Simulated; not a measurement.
Input for the program: R-revPBE/def2-TZVPPD on H2S (SMILES S). Files ending in .json are basis or fitting sets from the Basis Set Exchange.

Input:
```yaml
crystal:
  periodic: [false, false, false]
  atoms:
    - {symbol: S, position_ang: [-0.00899415, -0.53450535, 0.30545501]}
    - {symbol: H, position_ang: [-0.02062415, -1.57213420, 1.15728415]}
    - {symbol: H, position_ang: [-1.14679066, -0.03469494, 0.81338900]}
basis:
  gaussian:
    orbitals: def2-TZVPPD.json
hamiltonian:
  xc: {name: revPBE}
scf: {lower_state_search: off}
```

Task: What total energy does the run end on?

Result: -399.3351 hartree.
